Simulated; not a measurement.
Cohesive energy (eV/atom) of 22 elemental metals, computed with PBE (PAW) and with PBE0 (plane waves, PAW). The set holds measured phases with no doubt noted on the run or the magnetic state but for the caveats below. 23 more of the class have both values but aren't in it, for one of these reasons: built or high-temperature cells, doubts on the run or the magnetic state, unlike cells, values of zero, layered or molecular crystals. Solids without a value at one level (not run, failed, or a magnetic order lost), or held back for tests, aren't counted.

All rows, in order of the shift (worked out from unrounded values):

| solid | PBE | PBE0 | shift (eV/atom) |
|---|---|---|---|
| fcc Cu | 3.52 | 3.08 | -0.45 |
| fcc Pb | 2.95 | 2.74 | -0.21 |
| hcp Lu | 4.17 | 3.98 | -0.19 |
| bcc Ba | 1.88 | 1.73 | -0.15 |
| fcc Ag | 2.53 | 2.38 | -0.15 |
| fcc Au | 3.05 | 2.91 | -0.14 |
| fcc Ca | 1.91 | 1.79 | -0.12 |
| white tin (β-Sn) | 3.13 | 3.01 | -0.12 |
| fcc Sr | 1.61 | 1.54 | -0.07 |
| hcp Tl | 2.01 | 1.94 | -0.07 |
| bcc Li | 1.61 | 1.54 | -0.07 |
| bcc Na | 1.08 | 1.03 | -0.06 |
| bcc Cs | 0.71 | 0.66 | -0.05 |
| bcc K | 0.87 | 0.82 | -0.05 |
| bcc Rb | 0.77 | 0.72 | -0.05 |
| fcc Al | 3.43 | 3.40 | -0.04 |
| body-centred tetragonal In | 2.32 | 2.28 | -0.04 |
| hcp Be | 3.73 | 3.70 | -0.03 |
| α-phase Ga | 2.63 | 2.62 | -0.01 |
| hcp Mg | 1.50 | 1.51 | +0.01 |
| hcp Zn | 1.11 | 1.17 | +0.06 |
| hcp Cd | 0.75 | 0.87 | +0.12 |

The shift from PBE to PBE0 has a median of -0.06 eV/atom, and eight in ten lie between -0.19 eV/atom and +0.01 eV/atom; PBE0 is the larger in 3 of 22. Each level is at its own cell, so the shift holds the change of volume too.

The program's runs of these crystals have no spin polarisation.

Spin–orbit coupling is left out, also for the solids with elements from indium on (body-centred tetragonal In, bcc Ba, white tin (β-Sn), hcp Tl, bcc Cs, fcc Pb, hcp Lu, fcc Au); its size isn't shown.

Free atoms are spin-polarised, in the lowest state found; at levels without +SOC their spin–orbit coupling is left out. Each level is taken at its own relaxed cell. Caveats: the cell is over a tenth larger than the published one (another phase or state, or a fault of the published cell, is possible) (PBE: hcp Tl). The program's density-functional and Hartree–Fock values are scalar-relativistic unless marked +SOC, with PAW data made under PBE.
